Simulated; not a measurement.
A run for the program: R-PBE/def2-TZVPPD on CH6Si (SMILES C[SiH3]) with ghost functions, monomers drawn apart or pushed together. Files ending in .json are basis or fitting sets from the Basis Set Exchange.

Input:
```yaml
crystal:
  periodic: [false, false, false]
  atoms:
    - {symbol: C, position_ang: [1.43030778, -0.14295297, 3.89083059]}
    - {symbol: Si, position_ang: [-0.43086018, -0.01560847, 3.69079599]}
    - {symbol: H, position_ang: [1.70327589, -1.08078065, 4.37813537]}
    - {symbol: H, position_ang: [1.81010457, 0.67686797, 4.50332583]}
    - {symbol: H, position_ang: [1.93884676, -0.10519271, 2.92606191]}
    - {symbol: H, position_ang: [-0.95005107, -1.13296595, 2.86555645]}
    - {symbol: H, position_ang: [-0.80445166, 1.26016418, 3.03366835]}
    - {symbol: H, position_ang: [-1.09471315, -0.06833835, 5.01610364]}
basis:
  gaussian:
    orbitals: def2-TZVPPD.json
    ghost_atoms:
      - {symbol: C, position_ang: [-0.97873454, 0.27068684, 0.08908534]}
      - {symbol: N, position_ang: [0.42796626, 0.15752885, 0.47034665]}
      - {symbol: H, position_ang: [-1.23483001, -0.54924968, -0.58361660]}
      - {symbol: H, position_ang: [-1.12707285, 1.20073525, -0.46169034]}
      - {symbol: H, position_ang: [-1.68813673, 0.25599230, 0.92701826]}
      - {symbol: H, position_ang: [0.59615197, -0.70615524, 0.97161587]}
      - {symbol: H, position_ang: [0.69621165, 0.91703106, 1.08415675]}
hamiltonian:
  xc: {name: PBE}
scf: {lower_state_search: off}
```

**Question.** Predict the final total energy.

**Answer.** -331.0088 hartree.

**Question.** How many basis functions does it have, and what does it roughly cost on one machine?

**Answer.** 346 functions; around 7 core-seconds (rough).
